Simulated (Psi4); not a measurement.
# wB97X-D/cc-pCVQZ (density fitting, sweep point 7) run of SiH2O (oxosilane)

What is the vertical electron affinity of SiH2O (oxosilane) at wB97X-D/cc-pCVQZ (density fitting, sweep point 7)? 

The results are computed with Psi4 1.11.

### Step 1. The structure to begin with

The species is SiH2O (4 atoms), meant as a singlet with charge 0. As SMILES, `O=[SiH2]`. Geometry: relaxed at PBE0-D4/def2-TZVP.

Bond lengths: O1–Si2 1.516 Å, Si2–H3 1.485 Å, Si2–H4 1.486 Å. Angles: O1–Si2–H3 124.0°, O1–Si2–H4 124.0°, H3–Si2–H4 111.9°.

### Step 2. A single-point energy at wB97X-D/cc-pCVQZ (density fitting, sweep point 7)

Input file input.inp:

```
memory 1600 mb

molecule mol {
  0 1
  O     -0.53517044     0.78140175     2.77695254
  Si    -0.01266117     0.01851932     0.06595144
  H      0.83129052    -2.54357136    -0.71091497
  H     -0.28345892     1.74365030    -2.13217799
  units au
  symmetry c1
}

set {
  puream               true
  scf_type             df
  dft_radial_points    99
  dft_spherical_points 590
}

energy_value, wavefunction = energy("wb97x-d/cc-pCVQZ", return_wfn=True)
print_variables()
```

On the command line:

```console
$ psi4 -i input.inp -o input.out -n 1
```

input.out:

```text
Psi4 1.11 release

   => Loading Basis Set <=

    Name: CC-PCVQZ
    Role: ORBITAL
    Keyword: BASIS

   => WB97X-D: Empirical Dispersion <=

    Chai and Head-Gordon Dispersion Correction

        s6 =       1.000000

         ---------------------------------------------------------
                                   SCF
                              RKS Reference
                        1 Threads,   1525 MiB Core
         ---------------------------------------------------------

  ==> Geometry <==

    Molecular point group: c1
    Full point group: C1

    Geometry (in Bohr), charge = 0, multiplicity = 1:

       Center              X                  Y                   Z               Mass
    ------------   -----------------  -----------------  -----------------  -----------------
         O           -0.353336043382     0.515886342695     1.833285121588    15.994914619570
         SI           0.169173226618    -0.246996087305    -0.877715978412    27.976926534650
         H            1.013124916618    -2.809086767305    -1.654582388412     1.007825032230
         H           -0.101624523382     1.478134892695    -3.075845408412     1.007825032230

  Running in c1 symmetry.

  Rotational constants: A =      5.51980  B =      0.62280  C =      0.55966 [cm^-1]
  Rotational constants: A = 165479.36415  B =  18671.12838  C =  16778.05153 [MHz]
  Nuclear repulsion =   52.484790023665980

  Charge       = 0
  Multiplicity = 1
  Electrons    = 24
  Nalpha       = 12
  Nbeta        = 12

  ==> Algorithm <==

  SCF Algorithm Type is DF.
  DIIS enabled.
  MOM disabled.
  Fractional occupation disabled.
  Guess Type is SAD.
  Energy threshold   = 1.00e-06
  Density threshold  = 1.00e-06
  Integral threshold = 1.00e-12

  ==> Primary Basis <==

  Basis Set: CC-PCVQZ
    Blend: CC-PCVQZ
    Number of shells: 73
    Number of basis functions: 253
    Number of Cartesian functions: 313
    Spherical Harmonics?: true
    Max angular momentum: 4

  ==> DFT Potential <==

   => LibXC <=

    Version 7.1.2

   => Composite Functional: WB97X-D <=

    wB97X-D Hyb-GGA Exchange-Correlation Functional

    Deriv               =              1
    GGA                 =           TRUE
    Meta                =          FALSE

    Exchange Hybrid     =           TRUE
    MP2 Hybrid          =          FALSE

   => Exchange-Correlation Functionals <=

    1.0000   wB97X-D range-separated functional

   => Exact (HF) Exchange <=

    0.7780            HF,LR [omega = 0.2000]
    0.2220               HF

   => LibXC Density Thresholds  <==

    XC_HYB_GGA_XC_WB97X_D:  1.00E-14

   => Molecular Quadrature <=

    Radial Scheme          =       TREUTLER
    Pruning Scheme         =           NONE
    Nuclear Scheme         =       TREUTLER

    Blocking Scheme        =         OCTREE
    BS radius alpha        =              1
    Pruning alpha          =              1
    Radial Points          =             99
    Spherical Points       =            590
    Total Points           =         225607
    Total Blocks           =           1711
    Max Points             =            256
    Max Functions          =            252
    Weights Tolerance      =       1.00E-15

   => Loading Basis Set <=

    Name: (CC-PCVQZ AUX)
    Role: JKFIT
    Keyword: DF_BASIS_SCF

  ==> Integral Setup <==

  DFHelper Memory: AOs need 0.337 GiB; user supplied 0.337 GiB.
  SCF_SUBTYPE=INCORE selected. In-core MEM_DF algorithm will be used.
  Using in-core AOs.

  ==> MemDFJK: Density-Fitted J/K Matrices <==

    J tasked:                   Yes
    K tasked:                   Yes
    wK tasked:                  Yes
    Omega:                2.000E-01
    Memory [MiB]:               345
    Algorithm:                 Core
    Schwarz Cutoff:           1E-12
    Mask sparsity (%):       6.2554
    Fitting Condition:        1E-10

   => Auxiliary Basis Set <=

  Basis Set: (CC-PCVQZ AUX)
    Blend: DEF2-UNIVERSAL-JKFIT
    Number of shells: 75
    Number of basis functions: 241
    Number of Cartesian functions: 288
    Spherical Harmonics?: true
    Max angular momentum: 4

  Cached 50.0% of DFT collocation blocks in 0.524 [GiB].

  Minimum eigenvalue in the overlap matrix is 3.6851349775E-05.
  Reciprocal condition number of the overlap matrix is 5.8019348101E-06.
    Using symmetric orthogonalization.

  ==> Pre-Iterations <==

  SCF Guess: Superposition of Atomic Densities via on-the-fly atomic UHF (no occupation information).

   -------------------------
    Irrep   Nso     Nmo
   -------------------------
     A        253     253
   -------------------------
    Total     253     253
   -------------------------

  ==> Iterations <==

                           Total Energy        Delta E     RMS |[F,P]|

   @DF-RKS iter SAD:  -365.21839546998149   -3.65218e+02   0.00000e+00
   @DF-RKS iter   1:  -365.68619594835781   -4.67800e-01   3.25466e-03 DIIS/ADIIS
   @DF-RKS iter   2:  -364.93673761751319    7.49458e-01   6.01955e-03 DIIS/ADIIS
   @DF-RKS iter   3:  -365.92603471756024   -9.89297e-01   4.43861e-04 DIIS/ADIIS
   @DF-RKS iter   4:  -365.93014965378717   -4.11494e-03   1.08382e-04 DIIS/ADIIS
   @DF-RKS iter   5:  -365.93030612424491   -1.56470e-04   2.82415e-05 DIIS
   @DF-RKS iter   6:  -365.93033030390046   -2.41797e-05   4.71028e-06 DIIS
   @DF-RKS iter   7:  -365.93033131769755   -1.01380e-06   9.45487e-07 DIIS
   @DF-RKS iter   8:  -365.93033139186917   -7.41716e-08   2.64052e-07 DIIS
  Energy and wave function converged.

  ==> Post-Iterations <==

   Electrons on quadrature grid:
      Ntotal   =   23.9999999497 ; deviation = -5.033e-08

    Orbital Energies [Eh]
    ---------------------

    Doubly Occupied:

       1A    -66.298835     2A    -19.215722     3A     -5.431117
       4A     -3.780349     5A     -3.772623     6A     -3.771159
       7A     -1.026794     8A     -0.618461     9A     -0.485115
      10A     -0.441856    11A     -0.406758    12A     -0.374992

    Virtual:

      13A     -0.016610    14A      0.056155    15A      0.093616
      16A      0.139993    17A      0.153697    18A      0.186304
      19A      0.188999    20A      0.202028    21A      0.249691
      22A      0.300349    23A      0.312881    24A      0.317216
      25A      0.347268    26A      0.422861    27A      0.508571
      28A      0.561315    29A      0.593309    30A      0.599153
      31A      0.603715    32A      0.633145    33A      0.657979
      34A      0.668920    35A      0.682516    36A      0.733204
      37A      0.739910    38A      0.764186    39A      0.801033
      40A      0.801330    41A      0.826756    42A      0.854416
      43A      0.888075    44A      0.901899    45A      0.923196
      46A      0.950801    47A      0.967452    48A      1.036060
      49A      1.128978    50A      1.208531    51A      1.212088
      52A      1.247243    53A      1.309729    54A      1.367674
      55A      1.465420    56A      1.613267    57A      1.617383
      58A      1.659528    59A      1.682409    60A      1.731958
      61A      1.881043    62A      1.895448    63A      1.902847
      64A      1.928346    65A      1.935811    66A      1.952111
      67A      1.998824    68A      2.042305    69A      2.104798
      70A      2.138362    71A      2.142825    72A      2.151888
      73A      2.208619    74A      2.248072    75A      2.252649
      76A      2.257673    77A      2.270257    78A      2.273389
      79A      2.343849    80A      2.391656    81A      2.401496
      82A      2.488060    83A      2.506018    84A      2.574539
      85A      2.575246    86A      2.603701    87A      2.645669
      88A      2.690425    89A      2.800449    90A      2.840680
      91A      2.917860    92A      3.012451    93A      3.098641
      94A      3.201399    95A      3.240192    96A      3.249717
      97A      3.303135    98A      3.367383    99A      3.397867
     100A      3.452219   101A      3.509800   102A      3.590167
     103A      3.643185   104A      3.716690   105A      3.822078
     106A      4.088374   107A      4.102344   108A      4.174861
     109A      4.197278   110A      4.216934   111A      4.259487
     112A      4.551051   113A      4.578918   114A      4.648703
     115A      4.917625   116A      5.007125   117A      5.547148
     118A      5.857042   119A      5.879962   120A      5.910015
     121A      5.950890   122A      5.959285   123A      6.058317
     124A      6.132738   125A      6.175823   126A      6.246855
     127A      6.266950   128A      6.363349   129A      6.414180
     130A      6.630125   131A      6.771001   132A      6.799403
     133A      6.893328   134A      7.012527   135A      7.140273
     136A      7.544364   137A      7.551748   138A      7.605853
     139A      7.844195   140A      7.853554   141A      7.962145
     142A      7.992595   143A      8.046336   144A      8.102123
     145A      8.210536   146A      8.212998   147A      8.567418
     148A      8.627178   149A      8.660900   150A      8.735288
     151A      8.917892   152A      8.990295   153A      8.993145
     154A      9.000769   155A      9.007135   156A      9.066627
     157A      9.082805   158A      9.101322   159A      9.143606
     160A      9.182743   161A      9.320601   162A      9.367187
     163A      9.505392   164A      9.553896   165A      9.603454
     166A     10.019216   167A     11.089350   168A     11.114754
     169A     11.150426   170A     11.368434   171A     11.382329
     172A     11.669802   173A     11.740663   174A     11.821490
     175A     12.038091   176A     12.148231   177A     12.181555
     178A     12.320674   179A     12.365847   180A     12.495136
     181A     12.853627   182A     13.464038   183A     13.503861
     184A     13.585657   185A     13.611607   186A     13.751638
     187A     13.868134   188A     13.983270   189A     16.744715
     190A     18.366596   191A     21.122705   192A     21.196062
     193A     21.487069   194A     21.713589   195A     21.901800
     196A     31.834475   197A     32.501444   198A     32.559165
     199A     32.718359   200A     32.727076   201A     33.259465
     202A     38.214110   203A     38.215550   204A     38.217323
     205A     38.221456   206A     38.223638   207A     38.224151
     208A     38.224379   209A     38.240743   210A     38.244933
     211A     46.149633   212A     46.168533   213A     46.273966
     214A     46.347875   215A     46.584942   216A     47.479948
     217A     47.497379   218A     47.513998   219A     47.532002
     220A     47.556166   221A     47.635017   222A     47.693313
     223A     54.266614   224A     62.516551   225A     63.475353
     226A     63.521088   227A     63.712087   228A     63.876907
     229A     64.056891   230A    100.212358   231A    100.766971
     232A    100.914534   233A    102.195784   234A    102.196230
     235A    102.218824   236A    102.224752   237A    102.248941
     238A    102.258551   239A    102.264103   240A    115.180441
     241A    115.295194   242A    115.756338   243A    196.725959
     244A    196.735765   245A    196.795522   246A    196.836285
     247A    196.975994   248A    214.047315   249A    264.998088
     250A    392.569207   251A    392.660565   252A    393.036422
     253A    891.079155

    Final Occupation by Irrep:
              A
    DOCC [    12 ]
    NA   [    12 ]
    NB   [    12 ]

  @DF-RKS Final Energy:  -365.93033139186917

   => Energetics <=

    Nuclear Repulsion Energy =             52.4847900236659797
    One-Electron Energy =                -610.7174520495634624
    Two-Electron Energy =                 213.9900565341547178
    DFT Exchange-Correlation Energy =     -21.6872632100303804
    Empirical Dispersion Energy =          -0.0004626900959729
    VV10 Nonlocal Energy =                  0.0000000000000000
    Total Energy =                       -365.9303313918691174

Computation Completed

Properties will be evaluated at   0.000000,   0.000000,   0.000000 [a0]

Properties computed using the SCF density matrix

 Multipole Moments:

 ------------------------------------------------------------------------------------
     Multipole            Electronic (a.u.)      Nuclear  (a.u.)        Total (a.u.)
 ------------------------------------------------------------------------------------

 L = 1.  Multiply by 2.5417464519 to convert [e a0] to [Debye]
 Dipole X            :         -0.1804959            0.4532372            0.2727413
 Dipole Y            :          0.2635908           -0.6618064           -0.3982155
 Dipole Z            :          0.9372721           -2.3521705           -1.4148984
 Magnitude           :                                                    1.4949585

 ------------------------------------------------------------------------------------

	total time  =         12 seconds =       0.20 minutes

  Variable Map:
  ----------------------------------------------------------------------------
  "CURRENT ENERGY"                       =>    -365.930331391869
  "CURRENT REFERENCE ENERGY"             =>    -365.930331391869
  "DD SOLVATION ENERGY"                  =>       0.000000000000
  "DFT FUNCTIONAL TOTAL ENERGY"          =>    -365.929868701773
  "DFT TOTAL ENERGY"                     =>    -365.930331391869
  "DFT VV10 ENERGY"                      =>       0.000000000000
  "DFT XC ENERGY"                        =>     -21.687263210030
  "DISPERSION CORRECTION ENERGY"         =>      -0.000462690096
  "GRID ELECTRONS ALPHA"                 =>      11.999999974837
  "GRID ELECTRONS BETA"                  =>      11.999999974837
  "GRID ELECTRONS TOTAL"                 =>      23.999999949674
  "NUCLEAR REPULSION ENERGY"             =>      52.484790023666
  "ONE-ELECTRON ENERGY"                  =>    -610.717452049563
  "PCM POLARIZATION ENERGY"              =>       0.000000000000
  "PE ENERGY"                            =>       0.000000000000
  "SCF ITERATION ENERGY"                 =>    -365.930331391869
  "SCF ITERATIONS"                       =>       8.000000000000
  "SCF TOTAL ENERGY"                     =>    -365.930331391869
  "TWO-ELECTRON ENERGY"                  =>     213.990056534155
  "WB97X-D DISPERSION CORRECTION ENERGY" =>      -0.000462690096
  "XC GRID RADIAL POINTS"                =>      99.000000000000
  "XC GRID SPHERICAL POINTS"             =>     590.000000000000
  "XC GRID TOTAL POINTS"                 =>  225607.000000000000

  Array Variable Map:
  ----------------------------------------------------------------------------
  "CURRENT DIPOLE"                       =>       0.272741325096 ... -1.414898413411 1 by 3
  "SCF DIPOLE"                           =>       0.272741325096 ... -1.414898413411 1 by 3
  "SCF TOTAL ENERGIES"                   =>    -365.218395469981 ... -365.930331391869 1 by 9

    Psi4 run time: 0:00:11.81
```

It took 13 s on 1 thread of AMD EPYC 9R45 (Zen 5), shared host; peak memory 1.2 GiB.

[end of part 1 of 2]
